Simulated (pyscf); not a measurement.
`[NH2][GeH2][Cl]` → `[Cl][GeH]` [singlet] + `[NH3]`, a 1,1-elimination (singlet surface; Ge–N, Ge–H broken, H–N formed). PySCF, gas phase, ωB97X-D3(BJ)/def2-SVP geometries. Correlated levels are frozen-core, on RHF or UHF. ΔMP2 is the change of the MP2 total energy from the triple- to the quadruple-zeta basis. Energies in kJ/mol from the reactant's lowest minimum found.

Small-basis levels: PySCF, no dispersion term, spherical d functions. AM1 to PM7: differences of heats of formation from MOPAC. Cost: rough CPU time at the saddle relative to B3LYP/6-31G*+LANL2DZ, from one job on a shared machine.

```tsv
level	barrier	reaction energy	cost
HF/STO-3G	?	+288.6	0.1
HF/3-21G	319.1	+187.4	0.1
HF/6-31G*+LANL2DZ	326.2	+109.6	0.1
MP2/6-31G*+LANL2DZ	269.7	+140.1	0.1
PBE/6-31G*+LANL2DZ	212.9	+125.9	2
B3LYP/STO-3G	308.4	+334.1	1.0
B3LYP/LANL2DZ	232.0	+140.0	0.9
M06-2X/6-31G*+LANL2DZ	?	+147.4	2
B3LYP/6-311+G**+LANL2DZ	238.9	+108.7	2
PBE/def2-SVP	206.7	+125.0	3
B3LYP/def2-SVP	235.3	+113.9	2
PM7	203.3	+171.4	–
CCSD(T)/def2-TZVPP + ΔMP2(QZVPP)	?	+132.3	–
```

Problem. What belongs in the gaps?

Solution. 
- HF/STO-3G, barrier: 436.4
- M06-2X/6-31G*+LANL2DZ, barrier: 263.8
- CCSD(T)/def2-TZVPP + ΔMP2(QZVPP), barrier: 254.7

Against the last row the barrier runs from -51.4 (PM7) to +181.7 kJ/mol (HF/STO-3G). At B3LYP/STO-3G this geometry lies under one side, so the entry may be no barrier of that level: it is a single point on another level's saddle. CCSD(T)/def2-TZVPP + ΔMP2(QZVPP) has limits of its own. On the product side the descent ends in an adduct with a Ge–N contact, 109.6 kJ/mol under the separated species and 233.2 kJ/mol under the saddle at ωB97X-D3(BJ)/def2-TZVP. What is counted as broken (Ge–N) persists as a longer contact in the product adduct; parting that adduct is a step of its own. At ωB97X-D3(BJ) the barrier from the zero used here is 265.1 kJ/mol. One saddle was located; it need not be the lowest between these sides. The CCSD(T) − MP2 part came from the unnamed code, without density fitting, on the same reference. The frozen core leaves the outer d or s,p core shells of the metals and heavy elements correlated in the MP2 and CC values, and def2-TZVPP describes them poorly, which can shift differences by a few kcal/mol. In the def2 sets elements up to Kr have no core potential.
